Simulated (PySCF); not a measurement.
# C4H5F: core binding energies at several levels of theory

How much do the core binding energies of C4H5F (`CC#CCF`) depend on the level of theory, and what does each level cost?

The runs use PySCF 2.14.0, with density-fitted response routines of our own; the level of theory stands in each step. All values are computed, except where a source is named. Atoms count from 0, in the outputs and in this text.

## (1) The molecule as given

10 atoms, charge 0, multiplicity 1; geometry from: GFN2-xTB. The atoms were then displaced at random by about 0.01 Å, so the start is not that level's minimum.

Bonds of the start (Å): C0–C1 1.42, C1–C2 1.18, C2–C3 1.50, C3–F4 1.36, C0–H5 1.08, C0–H6 1.11, C0–H7 1.09, C3–H8 1.11, C3–H9 1.08.

## (2) Optimising the geometry at PBE0-D3(BJ)/def2-SVP

Job settings and geometry (Å):

```
{"job": {"xc": "PBE0", "basis": "def2-SVP", "d3": "d3bj", "grid": 1, "shake": 0.01, "kind": "geom"}, "charge": 0, "multiplicity": 1}
C     -2.023060     0.170020    -0.298710
C     -0.619660     0.034230    -0.175040
C      0.546800    -0.125460    -0.054190
C      2.038850    -0.245290     0.071040
F      2.644190     0.880590    -0.388810
H     -2.472640    -0.657820    -0.824010
H     -2.252380     1.095270    -0.872980
H     -2.485570     0.285390     0.676940
H      2.298840    -0.372720     1.142940
H      2.375050    -1.085130    -0.522400
```

Command:

```
OMP_NUM_THREADS=1 python probes_run.py task.json out
```

This one command runs all jobs of the session in turn.

The log of the run:

```text
step   0  E = -254.72417241  max force = 0.087377
step   1  E = -254.72792194  max force = 0.010688
step   2  E = -254.72886424  max force = 0.006553
step   3  E = -254.72945061  max force = 0.002939
step   4  E = -254.72959869  max force = 0.001847
step   5  E = -254.72963971  max force = 0.000969
step   6  E = -254.72965180  max force = 0.000455
step   7  E = -254.72965634  max force = 0.000401
optimisation converged
```

Wall time 35 s (1 thread of Arm Neoverse N1, shared host); peak memory 0.38 GiB.

Step by step:

```csv
step,energy from step 0 (eV),largest force component (eV/Å)
0,0.0000,4.4931
1,-0.1020,0.5496
2,-0.1277,0.3370
3,-0.1436,0.1511
4,-0.1477,0.0950
5,-0.1488,0.0498
6,-0.1491,0.0234
7,-0.1492,0.0206
```

Distances of close pairs at the start and the end, largest changes first:

```csv
bond,before (Å),after (Å),change (Å)
C2–C3,1.502,1.457,-0.046
C0–C1,1.415,1.452,+0.037
C1–C2,1.184,1.212,+0.028
C3–H9,1.082,1.105,+0.023
C0–H5,1.079,1.101,+0.023
C0–H7,1.086,1.101,+0.015
C3–F4,1.358,1.373,+0.014
C0–H6,1.113,1.101,-0.012
```

The final coordinates are the input of the step that follows.

```csv
at the end point,value
point group (found at 0.08 Å tolerance),C1
"rotational constants (GHz, main isotopes)","25.898, 2.023, 1.922"
dipole moment (D),2.17
```

## (3) Core-electron binding energies: SCAN, X2C

Job settings and geometry (Å):

```
{"job": {"kind": "xps"}, "charge": 0, "multiplicity": 1}
C     -2.034521     0.294179    -0.019701
C     -0.600459     0.075041    -0.086325
C      0.596607    -0.103930    -0.144117
C      2.034665    -0.326377    -0.207987
F      2.704412     0.754408    -0.725112
H     -2.586017    -0.535135    -0.489577
H     -2.309041     1.220680    -0.547616
H     -2.378796     0.386218     1.022094
H      2.429434    -0.530513     0.802949
H      2.253859    -1.206802    -0.838278
```

With the program's defaults for keys left out, this is: delta-SCF UKS SCAN, pcX-2 on the ionised atom, pcseg-1 elsewhere, spin-free X2C.

The log of the run:

```text
ground state, core basis on atom 0 (C), 126 functions
  cycle   1  E = -255.14461758  |g| = 5.26e-01
  cycle   2  E = -255.10322117  |g| = 7.27e-01
  cycle   3  E = -255.19965511  |g| = 1.42e-01
  cycle   4  E = -255.20277976  |g| = 7.46e-02
  cycle   5  E = -255.20400646  |g| = 3.06e-02
  cycle   6  E = -255.20423894  |g| = 4.56e-03
  cycle   7  E = -255.20424365  |g| = 9.19e-04
  cycle   8  E = -255.20424554  |g| = 3.46e-04
  E(ground) = -255.20772019 Eh
hole in C 1s of atom 0
  cycle   1  E = -243.92919024  |g| = 1.50e+00
  cycle   2  E = -243.20703204  |g| = 1.80e+00
  cycle   3  E = -244.23835148  |g| = 6.84e-01
  cycle   4  E = -244.34950500  |g| = 4.97e-01
  cycle   5  E = -244.47874957  |g| = 6.77e-02
  cycle   6  E = -244.48021825  |g| = 3.41e-02
  cycle   7  E = -244.48063191  |g| = 1.07e-02
  cycle   8  E = -244.48067980  |g| = 5.87e-03
  cycle   9  E = -244.48070778  |g| = 2.26e-03
  cycle  10  E = -244.48072355  |g| = 1.73e-03
  cycle  11  E = -244.48073396  |g| = 1.11e-03
  cycle  12  E = -244.48074086  |g| = 6.47e-04
  cycle  13  E = -244.48074405  |g| = 2.46e-04
  E(ion) = -244.48371146 Eh   <S^2> = 0.7717   hole on atom = 1.000   binding energy = 291.815 eV
ground state, core basis on atom 1 (C), 126 functions
  cycle   1  E = -255.20971810  |g| = 5.99e-02
  cycle   2  E = -255.20936405  |g| = 4.42e-02
  cycle   3  E = -255.20907585  |g| = 5.51e-02
  cycle   4  E = -255.20981816  |g| = 1.10e-02
  cycle   5  E = -255.20985196  |g| = 4.98e-04
  cycle   6  E = -255.20985202  |g| = 2.02e-04
  E(ground) = -255.21437734 Eh
hole in C 1s of atom 1
  cycle   1  E = -243.95595945  |g| = 1.51e+00
  cycle   2  E = -242.67253271  |g| = 2.10e+00
  cycle   3  E = -244.28496550  |g| = 7.22e-01
  cycle   4  E = -244.44732474  |g| = 3.97e-01
  cycle   5  E = -244.51585889  |g| = 1.52e-01
  cycle   6  E = -244.52689636  |g| = 5.86e-02
  cycle   7  E = -244.52832464  |g| = 1.83e-02
  cycle   8  E = -244.52869693  |g| = 1.04e-02
  cycle   9  E = -244.52893830  |g| = 6.74e-03
  cycle  10  E = -244.52910520  |g| = 3.14e-03
  cycle  11  E = -244.52912655  |g| = 1.40e-03
  cycle  12  E = -244.52913127  |g| = 6.07e-04
  cycle  13  E = -244.52913198  |g| = 3.13e-04
  E(ion) = -244.53255452 Eh   <S^2> = 0.8557   hole on atom = 1.000   binding energy = 290.667 eV
ground state, core basis on atom 2 (C), 126 functions
  cycle   1  E = -255.20999360  |g| = 6.38e-02
  cycle   2  E = -255.20860829  |g| = 7.94e-02
  cycle   3  E = -255.20952678  |g| = 5.20e-02
  cycle   4  E = -255.21021694  |g| = 7.39e-03
  cycle   5  E = -255.21023052  |g| = 1.11e-03
  cycle   6  E = -255.21023329  |g| = 3.10e-04
  E(ground) = -255.21493705 Eh
hole in C 1s of atom 2
  cycle   1  E = -243.96841736  |g| = 1.51e+00
  cycle   2  E = -242.81595500  |g| = 2.05e+00
  cycle   3  E = -244.29952281  |g| = 7.20e-01
  cycle   4  E = -244.46066588  |g| = 3.93e-01
  cycle   5  E = -244.53270931  |g| = 1.14e-01
  cycle   6  E = -244.53980041  |g| = 3.63e-02
  cycle   7  E = -244.54048141  |g| = 1.61e-02
  cycle   8  E = -244.54075001  |g| = 1.03e-02
  cycle   9  E = -244.54091668  |g| = 6.28e-03
  cycle  10  E = -244.54104544  |g| = 3.01e-03
  cycle  11  E = -244.54105941  |g| = 1.27e-03
  cycle  12  E = -244.54106068  |g| = 5.18e-04
  cycle  13  E = -244.54106035  |g| = 1.72e-04
  E(ion) = -244.54449118 Eh   <S^2> = 0.8377   hole on atom = 1.000   binding energy = 290.358 eV
ground state, core basis on atom 3 (C), 126 functions
  cycle   1  E = -255.20960281  |g| = 6.04e-02
  cycle   2  E = -255.20893179  |g| = 5.74e-02
  cycle   3  E = -255.20894469  |g| = 5.54e-02
  cycle   4  E = -255.20972232  |g| = 1.11e-02
  cycle   5  E = -255.20974778  |g| = 1.44e-03
  cycle   6  E = -255.20974853  |g| = 3.18e-04
  E(ground) = -255.21256353 Eh
hole in C 1s of atom 3
  cycle   1  E = -243.86588540  |g| = 1.50e+00
  cycle   2  E = -241.80201932  |g| = 2.40e+00
  cycle   3  E = -244.07657068  |g| = 8.17e-01
  cycle   4  E = -244.28637059  |g| = 5.30e-01
  cycle   5  E = -244.39443063  |g| = 1.83e-01
  cycle   6  E = -244.40599552  |g| = 1.18e-01
  cycle   7  E = -244.41181170  |g| = 1.74e-02
  cycle   8  E = -244.41196485  |g| = 5.68e-03
  cycle   9  E = -244.41199804  |g| = 2.47e-03
  cycle  10  E = -244.41201136  |g| = 1.74e-03
  cycle  11  E = -244.41201863  |g| = 1.21e-03
  cycle  12  E = -244.41202372  |g| = 7.57e-04
  cycle  13  E = -244.41202697  |g| = 4.66e-04
  E(ion) = -244.41545971 Eh   <S^2> = 0.7739   hole on atom = 1.000   binding energy = 293.804 eV
ground state, core basis on atom 4 (F), 126 functions
  cycle   1  E = -255.25086877  |g| = 1.16e-01
  cycle   2  E = -255.25063222  |g| = 5.20e-02
  cycle   3  E = -255.25049536  |g| = 6.09e-02
  cycle   4  E = -255.25099843  |g| = 7.69e-03
  cycle   5  E = -255.25101248  |g| = 2.27e-03
  cycle   6  E = -255.25101424  |g| = 2.41e-04
  E(ground) = -255.25648282 Eh
hole in F 1s of atom 4
  cycle   1  E = -228.91008839  |g| = 2.58e+00
  cycle   2  E = -228.19477721  |g| = 2.40e+00
  cycle   3  E = -229.37450402  |g| = 8.85e-01
  cycle   4  E = -229.55263616  |g| = 6.57e-01
  cycle   5  E = -229.77153612  |g| = 2.38e-01
  cycle   6  E = -229.80058522  |g| = 6.45e-02
  cycle   7  E = -229.80271269  |g| = 9.28e-03
  cycle   8  E = -229.80274608  |g| = 4.99e-03
  cycle   9  E = -229.80276054  |g| = 1.01e-03
  cycle  10  E = -229.80276172  |g| = 4.00e-04
  E(ion) = -229.81423506 Eh   <S^2> = 0.7582   hole on atom = 1.000   binding energy = 692.319 eV
```

Wall time 37 s (1 thread of Arm Neoverse N1, shared host); peak memory 0.41 GiB.

The holes in one table. −ε is the ground-state orbital energy:

```csv
hole,stands for,environment,ΔSCF (eV),−ε (eV),⟨S²⟩
C1s on C0,C0,propargylic methyl carbon,291.82,274.5,0.772
C1s on C1,C1,alkyne carbon,290.67 (doubtful),273.9,0.856
C1s on C2,C2,alkyne carbon,290.36,273.5,0.838
C1s on C3,C3,propargylic sp3 CH2 bonded to F,293.80,276.3,0.774
F1s on F4,F4,fluorine on an sp3 carbon,692.32,666.4,0.758
```

Doubtful: the ion did not converge, its hole moved, or its ⟨S²⟩ is well above 0.75.

## (4) Core holes by ΔSCF: B3LYP, X2C

Settings changed since step 3:

```diff
@@ -1,2 +1,2 @@
-{"job": {"kind": "xps"}, "charge": 0, "multiplicity": 1}
+{"job": {"kind": "xps", "xc": "B3LYP"}, "charge": 0, "multiplicity": 1}
 C     -2.034521     0.294179    -0.019701
```

Level: delta-SCF UKS B3LYP, pcX-2 on the ionised atom, pcseg-1 elsewhere, spin-free X2C.

The log of the run:

```text
ground state, core basis on atom 0 (C), 126 functions
  cycle   1  E = -255.26983929  |g| = 5.00e-01
  cycle   2  E = -255.24056400  |g| = 6.70e-01
  cycle   3  E = -255.31867895  |g| = 9.87e-02
  cycle   4  E = -255.32002840  |g| = 5.84e-02
  cycle   5  E = -255.32077234  |g| = 2.05e-02
  cycle   6  E = -255.32087449  |g| = 2.83e-03
  cycle   7  E = -255.32087702  |g| = 5.50e-04
  cycle   8  E = -255.32087601  |g| = 1.04e-04
  E(ground) = -255.32093227 Eh
hole in C 1s of atom 0
  cycle   1  E = -244.05043204  |g| = 1.51e+00
  cycle   2  E = -243.56517011  |g| = 1.68e+00
  cycle   3  E = -244.46946367  |g| = 5.09e-01
  cycle   4  E = -244.51002060  |g| = 4.09e-01
  cycle   5  E = -244.59350323  |g| = 3.77e-02
  cycle   6  E = -244.59410952  |g| = 1.36e-02
  cycle   7  E = -244.59420520  |g| = 2.74e-03
  cycle   8  E = -244.59420872  |g| = 1.74e-03
  cycle   9  E = -244.59421092  |g| = 5.80e-04
  cycle  10  E = -244.59421147  |g| = 3.15e-04
  E(ion) = -244.59427037 Eh   <S^2> = 0.7593   hole on atom = 1.000   binding energy = 291.887 eV
ground state, core basis on atom 1 (C), 126 functions
  cycle   1  E = -255.32624384  |g| = 4.45e-02
  cycle   2  E = -255.32608198  |g| = 3.15e-02
  cycle   3  E = -255.32605454  |g| = 3.31e-02
  cycle   4  E = -255.32631481  |g| = 5.76e-03
  cycle   5  E = -255.32632239  |g| = 5.86e-04
  cycle   6  E = -255.32632316  |g| = 1.26e-04
  E(ground) = -255.32646515 Eh
hole in C 1s of atom 1
  cycle   1  E = -244.07569211  |g| = 1.52e+00
  cycle   2  E = -243.12068147  |g| = 1.98e+00
  cycle   3  E = -244.45312874  |g| = 6.42e-01
  cycle   4  E = -244.58343745  |g| = 3.24e-01
  cycle   5  E = -244.63475612  |g| = 7.60e-02
  cycle   6  E = -244.63728988  |g| = 2.30e-02
  cycle   7  E = -244.63751164  |g| = 7.34e-03
  cycle   8  E = -244.63757661  |g| = 4.02e-03
  cycle   9  E = -244.63761737  |g| = 1.99e-03
  cycle  10  E = -244.63763437  |g| = 3.75e-04
  E(ion) = -244.63775679 Eh   <S^2> = 0.7840   hole on atom = 1.000   binding energy = 290.855 eV
ground state, core basis on atom 2 (C), 126 functions
  cycle   1  E = -255.32660369  |g| = 4.72e-02
  cycle   2  E = -255.32601186  |g| = 5.46e-02
  cycle   3  E = -255.32650843  |g| = 3.05e-02
  cycle   4  E = -255.32673562  |g| = 3.07e-03
  cycle   5  E = -255.32673911  |g| = 2.76e-04
  E(ground) = -255.32688078 Eh
hole in C 1s of atom 2
  cycle   1  E = -244.08753745  |g| = 1.52e+00
  cycle   2  E = -243.15404614  |g| = 1.98e+00
  cycle   3  E = -244.48362439  |g| = 6.12e-01
  cycle   4  E = -244.60129216  |g| = 3.11e-01
  cycle   5  E = -244.64739319  |g| = 6.04e-02
  cycle   6  E = -244.64933774  |g| = 1.65e-02
  cycle   7  E = -244.64948872  |g| = 5.62e-03
  cycle   8  E = -244.64953359  |g| = 3.81e-03
  cycle   9  E = -244.64955674  |g| = 1.89e-03
  cycle  10  E = -244.64956663  |g| = 5.73e-04
  cycle  11  E = -244.64956738  |g| = 2.19e-04
  E(ion) = -244.64971476 Eh   <S^2> = 0.7793   hole on atom = 1.000   binding energy = 290.540 eV
ground state, core basis on atom 3 (C), 126 functions
  cycle   1  E = -255.32536359  |g| = 4.73e-02
  cycle   2  E = -255.32526432  |g| = 3.58e-02
  cycle   3  E = -255.32543315  |g| = 1.77e-02
  cycle   4  E = -255.32548333  |g| = 2.81e-03
  cycle   5  E = -255.32548470  |g| = 2.66e-04
  E(ground) = -255.32563080 Eh
hole in C 1s of atom 3
  cycle   1  E = -243.98537639  |g| = 1.50e+00
  cycle   2  E = -242.67392826  |g| = 2.16e+00
  cycle   3  E = -244.35998963  |g| = 5.73e-01
  cycle   4  E = -244.43382157  |g| = 4.37e-01
  cycle   5  E = -244.51968654  |g| = 1.08e-01
  cycle   6  E = -244.52439342  |g| = 5.42e-02
  cycle   7  E = -244.52554692  |g| = 1.03e-02
  cycle   8  E = -244.52559376  |g| = 2.24e-03
  cycle   9  E = -244.52559782  |g| = 8.20e-04
  cycle  10  E = -244.52559986  |g| = 4.49e-04
  E(ion) = -244.52574518 Eh   <S^2> = 0.7607   hole on atom = 1.000   binding energy = 293.880 eV
ground state, core basis on atom 4 (F), 126 functions
  cycle   1  E = -255.37324673  |g| = 8.32e-02
  cycle   2  E = -255.37303515  |g| = 5.14e-02
  cycle   3  E = -255.37319683  |g| = 3.87e-02
  cycle   4  E = -255.37340050  |g| = 3.42e-03
  cycle   5  E = -255.37340204  |g| = 1.09e-03
  cycle   6  E = -255.37340280  |g| = 1.07e-04
  E(ground) = -255.37340775 Eh
hole in F 1s of atom 4
  cycle   1  E = -229.04234495  |g| = 2.60e+00
  cycle   2  E = -228.63472660  |g| = 2.31e+00
  cycle   3  E = -229.70968314  |g| = 6.80e-01
  cycle   4  E = -229.77473175  |g| = 5.51e-01
  cycle   5  E = -229.93038946  |g| = 1.48e-01
  cycle   6  E = -229.94080056  |g| = 4.17e-02
  cycle   7  E = -229.94162904  |g| = 4.04e-03
  cycle   8  E = -229.94163580  |g| = 1.93e-03
  cycle   9  E = -229.94163774  |g| = 2.97e-04
  E(ion) = -229.94157770 Eh   <S^2> = 0.7555   hole on atom = 1.000   binding energy = 692.035 eV
```

Wall time 40 s (1 thread of Arm Neoverse N1, shared host); peak memory 0.47 GiB.

The holes in one table. −ε is the ground-state orbital energy:

```csv
hole,stands for,environment,ΔSCF (eV),−ε (eV),⟨S²⟩
C1s on C0,C0,propargylic methyl carbon,291.89,277.8,0.759
C1s on C1,C1,alkyne carbon,290.85,277.2,0.784
C1s on C2,C2,alkyne carbon,290.54,276.9,0.779
C1s on C3,C3,propargylic sp3 CH2 bonded to F,293.88,279.7,0.761
F1s on F4,F4,fluorine on an sp3 carbon,692.04,671.8,0.755
```

## (5) Core-electron binding energies: PBE0, X2C

Settings changed since step 4:

```diff
@@ -1,2 +1,2 @@
-{"job": {"kind": "xps", "xc": "B3LYP"}, "charge": 0, "multiplicity": 1}
+{"job": {"kind": "xps", "xc": "PBE0"}, "charge": 0, "multiplicity": 1}
 C     -2.034521     0.294179    -0.019701
```

Level: delta-SCF UKS PBE0, pcX-2 on the ionised atom, pcseg-1 elsewhere, spin-free X2C.

The log of the run:

```text
ground state, core basis on atom 0 (C), 126 functions
  cycle   1  E = -254.97803411  |g| = 4.68e-01
  cycle   2  E = -254.96095492  |g| = 5.88e-01
  cycle   3  E = -255.02104559  |g| = 8.34e-02
  cycle   4  E = -255.02194715  |g| = 5.11e-02
  cycle   5  E = -255.02252758  |g| = 1.65e-02
  cycle   6  E = -255.02259265  |g| = 2.44e-03
  cycle   7  E = -255.02259414  |g| = 4.46e-04
  E(ground) = -255.02263719 Eh
hole in C 1s of atom 0
  cycle   1  E = -243.77385115  |g| = 1.51e+00
  cycle   2  E = -243.42565727  |g| = 1.55e+00
  cycle   3  E = -244.21001957  |g| = 4.72e-01
  cycle   4  E = -244.25244903  |g| = 3.60e-01
  cycle   5  E = -244.31624504  |g| = 3.13e-02
  cycle   6  E = -244.31667403  |g| = 1.07e-02
  cycle   7  E = -244.31673779  |g| = 2.48e-03
  cycle   8  E = -244.31674295  |g| = 1.70e-03
  cycle   9  E = -244.31674553  |g| = 6.31e-04
  cycle  10  E = -244.31674548  |g| = 3.23e-04
  E(ion) = -244.31679040 Eh   <S^2> = 0.7622   hole on atom = 1.000   binding energy = 291.321 eV
ground state, core basis on atom 1 (C), 126 functions
  cycle   1  E = -255.02839561  |g| = 6.01e-02
  cycle   2  E = -255.02833395  |g| = 2.36e-02
  cycle   3  E = -255.02820839  |g| = 3.27e-02
  cycle   4  E = -255.02845849  |g| = 6.14e-03
  cycle   5  E = -255.02846876  |g| = 4.24e-04
  E(ground) = -255.02859361 Eh
hole in C 1s of atom 1
  cycle   1  E = -243.79684800  |g| = 1.52e+00
  cycle   2  E = -243.01515706  |g| = 1.86e+00
  cycle   3  E = -244.19177235  |g| = 6.13e-01
  cycle   4  E = -244.31884859  |g| = 2.79e-01
  cycle   5  E = -244.35693741  |g| = 6.30e-02
  cycle   6  E = -244.35872956  |g| = 1.98e-02
  cycle   7  E = -244.35895259  |g| = 7.69e-03
  cycle   8  E = -244.35906563  |g| = 4.91e-03
  cycle   9  E = -244.35915222  |g| = 2.45e-03
  cycle  10  E = -244.35917821  |g| = 4.53e-04
  cycle  11  E = -244.35917797  |g| = 1.25e-04
  E(ion) = -244.35928598 Eh   <S^2> = 0.8030   hole on atom = 1.000   binding energy = 290.327 eV
ground state, core basis on atom 2 (C), 126 functions
  cycle   1  E = -255.02878705  |g| = 6.35e-02
  cycle   2  E = -255.02814194  |g| = 5.76e-02
  cycle   3  E = -255.02849270  |g| = 4.33e-02
  cycle   4  E = -255.02895543  |g| = 1.22e-03
  cycle   5  E = -255.02895584  |g| = 1.83e-04
  E(ground) = -255.02907752 Eh
hole in C 1s of atom 2
  cycle   1  E = -243.80916250  |g| = 1.52e+00
  cycle   2  E = -243.04630854  |g| = 1.86e+00
  cycle   3  E = -244.22212415  |g| = 5.83e-01
  cycle   4  E = -244.33572968  |g| = 2.67e-01
  cycle   5  E = -244.36979373  |g| = 5.09e-02
  cycle   6  E = -244.37122175  |g| = 1.41e-02
  cycle   7  E = -244.37137568  |g| = 6.15e-03
  cycle   8  E = -244.37146038  |g| = 4.25e-03
  cycle   9  E = -244.37150443  |g| = 2.47e-03
  cycle  10  E = -244.37152050  |g| = 5.74e-04
  cycle  11  E = -244.37152086  |g| = 2.21e-04
  E(ion) = -244.37164387 Eh   <S^2> = 0.7939   hole on atom = 1.000   binding energy = 290.004 eV
ground state, core basis on atom 3 (C), 126 functions
  cycle   1  E = -255.02754093  |g| = 6.15e-02
  cycle   2  E = -255.02749401  |g| = 2.94e-02
  cycle   3  E = -255.02754812  |g| = 2.38e-02
  cycle   4  E = -255.02764575  |g| = 5.58e-03
  cycle   5  E = -255.02765412  |g| = 1.10e-03
  cycle   6  E = -255.02765361  |g| = 1.11e-04
  E(ground) = -255.02777566 Eh
hole in C 1s of atom 3
  cycle   1  E = -243.70960412  |g| = 1.51e+00
  cycle   2  E = -242.76579283  |g| = 1.95e+00
  cycle   3  E = -244.11453406  |g| = 5.14e-01
  cycle   4  E = -244.17566971  |g| = 3.81e-01
  cycle   5  E = -244.24495749  |g| = 7.92e-02
  cycle   6  E = -244.24774045  |g| = 3.22e-02
  cycle   7  E = -244.24818121  |g| = 8.28e-03
  cycle   8  E = -244.24821110  |g| = 2.35e-03
  cycle   9  E = -244.24821769  |g| = 9.48e-04
  cycle  10  E = -244.24821978  |g| = 5.03e-04
  cycle  11  E = -244.24821950  |g| = 1.83e-04
  E(ion) = -244.24834111 Eh   <S^2> = 0.7645   hole on atom = 1.000   binding energy = 293.323 eV
ground state, core basis on atom 4 (F), 126 functions
  cycle   1  E = -255.07508728  |g| = 1.10e-01
  cycle   2  E = -255.07491566  |g| = 4.86e-02
  cycle   3  E = -255.07491838  |g| = 4.83e-02
  cycle   4  E = -255.07524954  |g| = 6.54e-03
  cycle   5  E = -255.07526038  |g| = 8.04e-04
  cycle   6  E = -255.07526039  |g| = 1.45e-04
  E(ground) = -255.07528054 Eh
hole in F 1s of atom 4
  cycle   1  E = -228.76202765  |g| = 2.59e+00
  cycle   2  E = -228.53891530  |g| = 2.18e+00
  cycle   3  E = -229.49063082  |g| = 5.95e-01
  cycle   4  E = -229.53607159  |g| = 4.85e-01
  cycle   5  E = -229.65765824  |g| = 1.15e-01
  cycle   6  E = -229.66385915  |g| = 3.19e-02
  cycle   7  E = -229.66434353  |g| = 3.17e-03
  cycle   8  E = -229.66434764  |g| = 1.47e-03
  cycle   9  E = -229.66434963  |g| = 3.12e-04
  E(ion) = -229.66428150 Eh   <S^2> = 0.7562   hole on atom = 1.000   binding energy = 691.469 eV
```

Run time: 39 s. Hardware: 1 thread of Arm Neoverse N1, shared host; peak memory 0.46 GiB.

The holes in one table. −ε is the ground-state orbital energy:

```csv
hole,stands for,environment,ΔSCF (eV),−ε (eV),⟨S²⟩
C1s on C0,C0,propargylic methyl carbon,291.32,279.1,0.762
C1s on C1,C1,alkyne carbon,290.33,278.6,0.803
C1s on C2,C2,alkyne carbon,290.00,278.3,0.794
C1s on C3,C3,propargylic sp3 CH2 bonded to F,293.32,281.0,0.764
F1s on F4,F4,fluorine on an sp3 carbon,691.47,674.2,0.756
```

(Part 1 of 3 ends here.)
